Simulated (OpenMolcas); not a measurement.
# One shape, several levels: AlCl2 (SMILES [Cl][Al][Cl])

Wanted: a comparison of 6 runs (UHF/def2-SVP, UB3LYP/pcseg-1, UPBE/6-31G*, USPW92/6-31++G**, UBP86/aug-cc-pVDZ, UB97-2/6-311++G**) of AlCl2. 

The results are computed with OpenMolcas 26.06.

3 further runs of the same task are left out: 1 that didn't finish, 2 set aside as unsound or not needed.

## 1. The molecule

The species is AlCl2 (3 atoms), meant as a doublet with charge 0. As SMILES, `[Cl][Al][Cl]`. The coordinates come from a PBE0-D4/def2-TZVP relaxation.

Bond lengths: Cl1–Al2 2.102 Å, Al2–Cl3 2.102 Å. Angles: Cl1–Al2–Cl3 118.9°.

## 2. Energy and gradient at UHF/def2-SVP (run 1)

File geom.xyz:

```xyz
3

Cl     1.374800     0.868300     0.838700
Al    -0.432100     0.520700    -0.177200
Cl    -0.953600    -1.453800    -0.674700
```

File test.inp:

```
* AlCl2 Hartree-Fock

&GATEWAY
 BASLIB = $CurrDir
 COORD = geom.xyz
 BASIS = def2-SVP
 GROUP = NoSym

&SEWARD

&SCF
 UHF
 SPIN = 2
 THRESHOLDS = 1e-10 1e-07 1e-07 1e-05
 PRORBITALS = 1 2

&ALASKA
```

The basis set def2-SVP is read from a file made from the Basis Set Exchange's data (not shown).

Run with:

```sh
export MOLCAS_MEM=1860
pymolcas test.inp > test.log
```

The program printed:

```text
--- Start Module: gateway ---
[...]
--- Stop Module: gateway /rc=_RC_ALL_IS_WELL_ ---
[...]
      Basis functions           54
[...]
--- Start Module: scf ---
[...]
       Convergence after  13 Iterations
[...]
::    Total SCF energy                              -1160.6697078133
[...]
      Total spin, S                                     0.5015558418
[...]
      Total electronic charge=   47.000000
      Total            charge=   -0.000000
[...]
      Dipole Moment (debye):
      Origin of the operator (angstrom)=    0.0317   -0.0663    0.0098
                   X= -1.1688E+00               Y=  1.4798E+00               Z= -4.7131E-01           Total=  1.9437E+00
      Quadrupole Moment (debye*angstrom):
[...]
--- Stop Module: scf /rc=_RC_ALL_IS_WELL_ ---
[...]
--- Start Module: alaska ---
[...]
 *              Molecular gradients               *
 **************************************************
  Irreducible representation: a
 ------------------------------------------------------------------------------------------
                              X                       Y                       Z
 ------------------------------------------------------------------------------------------
  CL1              -2.32046273622188E-03   -6.96028201208065E-05   -1.26356982706533E-03
  AL2               1.99045352695393E-03   -2.48539444848994E-03    8.06439632978773E-04
  CL3               3.30009209255522E-04    2.55499726860009E-03    4.57130194110533E-04
 ------------------------------------------------------------------------------------------
--- Stop Module: alaska /rc=_RC_ALL_IS_WELL_ ---
[...]
```

It took 2.7 s on 1 thread of Arm Neoverse V2, shared host; peak memory 0.39 GiB.

## 3. Energy and gradient at UB3LYP/pcseg-1 (run 2)

File run.input:

```
&gateway
  baslib=$CurrDir
  coord
  3
  angstrom
  Cl       1.374800       0.868300       0.838700
  Al      -0.432100       0.520700      -0.177200
  Cl      -0.953600      -1.453800      -0.674700
  basis=pcseg-1
  group=NoSym

&seward
  gridinput
  Grid=UltraFine
  End of Grid

&scf
  uhf
  spin=2
  ksdft=B3LYP
  thresholds=1e-10 1e-07 1e-07 1e-05
  prorbitals=1 1

&alaska
```

The basis set pcseg-1 is read from a file made from the Basis Set Exchange's data (not shown).

Run with:

```sh
export MOLCAS_MEM=1860
pymolcas run.input > run.log
```

The program printed:

```text
--- Start Module: gateway ---
[...]
--- Stop Module: gateway /rc=_RC_ALL_IS_WELL_ ---
[...]
      Basis functions           54
[...]
--- Start Module: scf ---
[...]
       Convergence after  12 Iterations
[...]
::    Total KS-DFT energy                           -1162.9377676305
[...]
      Total spin, S                                     0.5006938251
[...]
      Total electronic charge=   47.000000
      Total            charge=   -0.000000
[...]
      Dipole Moment (debye):
      Origin of the operator (angstrom)=    0.0317   -0.0663    0.0098
                   X= -1.0882E+00               Y=  1.3778E+00               Z= -4.3880E-01           Total=  1.8097E+00
      Quadrupole Moment (debye*angstrom):
[...]
--- Stop Module: scf /rc=_RC_ALL_IS_WELL_ ---
[...]
--- Start Module: alaska ---
[...]
 *              Molecular gradients               *
 **************************************************
  Irreducible representation: a
 ------------------------------------------------------------------------------------------
                              X                       Y                       Z
 ------------------------------------------------------------------------------------------
  CL1              -6.44664253497851E-03   -1.35584917682507E-03   -3.63712974163022E-03
  AL2               4.48987958771951E-03   -5.65200982690328E-03    1.81411108171137E-03
  CL3               1.95676294728919E-03    7.00785900372480E-03    1.82301865991530E-03
 ------------------------------------------------------------------------------------------
--- Stop Module: alaska /rc=_RC_ALL_IS_WELL_ ---
[...]
```

It took 8.7 s on 1 thread of Arm Neoverse V2, shared host; peak memory 0.39 GiB.

Run 3 isn't shown in full; the table further down has it.

## 4. Energy and gradient at USPW92/6-31++G(d,p) (RICD fitting, spherical functions, PCM dichloroethane) (run 4)

File calc.inp:

```
>>> EXPORT MOLCAS_PRINT=2

&GATEWAY
 BASLIB=$CurrDir
 COORD
 3
 bohr
 Cl     2.59799548     1.64084919     1.58491330
 Al    -0.81655066     0.98398039    -0.33485947
 Cl    -1.80204283    -2.74728384    -1.27499822
 BASIS=6-31ppGss
 GROUP=NoSym
 RICD
 RF-INPUT
 PCM-Model
 Solvent=dichloroethane
 End of RF-Input

&SEWARD

&SCF
 UHF
 SPIN=2
 KSDFT=2
 1.0 LDA_X
 1.0 LDA_C_PW
 PRORBITALS=1 1

&ALASKA
```

The basis set 6-31++G** is read from a file made from the Basis Set Exchange's data (not shown).

Run with:

```sh
export MOLCAS_MEM=800
pymolcas calc.inp > calc.log
```

The program printed:

```text
--- Start Module: gateway ---
[...]
--- Stop Module: gateway /rc=_RC_ALL_IS_WELL_ ---
[...]
      Basis functions           66
[...]
--- Start Module: scf ---
[...]
       Convergence after  10 Iterations
[...]
::    Total KS-DFT energy                           -1158.8675343339
[...]
      Total spin, S                                     0.5005103177
[...]
      Total electronic charge=   47.000000
      Total            charge=   -0.000000
[...]
      Dipole Moment (debye):
      Origin of the operator (angstrom)=    0.0317   -0.0663    0.0098
                   X= -1.8734E+00               Y=  2.3805E+00               Z= -7.8263E-01           Total=  3.1287E+00
      Quadrupole Moment (debye*angstrom):
[...]
--- Stop Module: scf /rc=_RC_ALL_IS_WELL_ ---
[...]
--- Start Module: alaska ---
[...]
 *              Molecular gradients               *
 **************************************************
  Irreducible representation: a
 ------------------------------------------------------------------------------------------
                              X                       Y                       Z
 ------------------------------------------------------------------------------------------
  CL1              -1.61341057787396E-02    1.46812322659251E-03   -8.05944667847847E-03
  AL2               2.57633753668163E-02   -3.34217531596188E-02    1.02980973118347E-02
  CL3               7.25740199099434E-04    1.74162659519048E-02    2.15767456663318E-03
 ------------------------------------------------------------------------------------------
--- Stop Module: alaska /rc=_RC_ALL_IS_WELL_ ---
[...]
```

Wall time 6.9 s (1 thread of Arm Neoverse V2, shared host); peak memory 0.23 GiB.

Run 5 isn't shown in full; the table further down has it.

## 5. Energy and one-electron properties at UB97-2/6-311++G(d,p) (Cholesky decomposition) (run 6)

File job.inp:

```
* AlCl2 Kohn-Sham DFT

&gateway
 baslib = $CurrDir
 coord
 3
 angstrom
 Cl       1.374800       0.868300       0.838700
 Al      -0.432100       0.520700      -0.177200
 Cl      -0.953600      -1.453800      -0.674700
 basis = 6-311ppGss
 group = NoSym

&seward
 medium

&scf
 uhf
 spin = 2
 ksdft = HYB_GGA_XC_B97_2
 prorbitals = 1
```

The basis set 6-311++G** is read from a file made from the Basis Set Exchange's data (not shown).

Run with:

```sh
export MOLCAS_MEM=1860
pymolcas job.inp > job.log
```

The program printed:

```text
--- Start Module: gateway ---
[...]
--- Stop Module: gateway /rc=_RC_ALL_IS_WELL_ ---
--- Start Module: seward ---
[...]
      Basis functions           90
--- Stop Module: seward /rc=_RC_ALL_IS_WELL_ ---
[...]
--- Start Module: scf ---
[...]
       Convergence after  10 Iterations
[...]
::    Total KS-DFT energy                           -1163.0272527793
[...]
      Total spin, S                                     0.5004732521
[...]
      Total electronic charge=   47.000000
      Total            charge=   -0.000000
[...]
      Dipole Moment (debye):
      Origin of the operator (angstrom)=    0.0317   -0.0663    0.0098
                   X= -1.0313E+00               Y=  1.3058E+00               Z= -4.1586E-01           Total=  1.7151E+00
      Quadrupole Moment (debye*angstrom):
[...]
--- Stop Module: scf /rc=_RC_ALL_IS_WELL_ ---
[...]
```

It took 6.3 s on 1 thread of Arm Neoverse V2, shared host; peak memory 0.23 GiB.

Atomic charges (e):

```tsv
atom	Mulliken
Cl1	-0.128
Al2	+0.257
Cl3	-0.128
```

## 6. The series

```tsv
run	level	integration grid	integral approximation	energy (Eh)	dipole moment (D)	HOMO energy (eV)	LUMO energy (eV)	wall time
1	UHF/def2-SVP	–	none	-1160.669708	1.94	-9.27	0.16	2.7 s
2	UB3LYP/pcseg-1	UltraFine	none	-1162.937768	1.81	-6.58	-3.85	8.7 s
3	UPBE/6-31G* (spherical functions)	UltraFine	none	-1162.355351	1.50	-5.70	-4.19	9.3 s
4	USPW92/6-31++G** (RICD fitting, spherical functions, PCM dichloroethane)	–	RICD	-1158.867534	3.13	-4.20	-3.07	6.9 s
5	UBP86/aug-cc-pVDZ	UltraFine	none	-1163.041402	1.43	-5.81	-4.25	20 s
6	UB97-2/6-311++G** (Cholesky decomposition)	–	CD medium	-1163.027253	1.72	-6.48	-4.37	6.3 s
```

## 7. Outcome

```
                                 quantity           value
                      run 6: total energy  -1163.02725 Eh
                     run 6: dipole moment          1.72 D
run 6: HOMO energy (highest over α and β)        -6.48 eV
 run 6: LUMO energy (lowest over α and β)        -4.37 eV
                              run 6: ⟨S²⟩           0.751
```

The dipole moment (its size) runs from 1.43 D (UBP86/aug-cc-pVDZ) to 3.13 D (USPW92/6-31++G**). The two ends differ in method and basis and solvent. Totals of different functionals can't be ranked against each other. All runs together took 54 s, the longest 20 s.
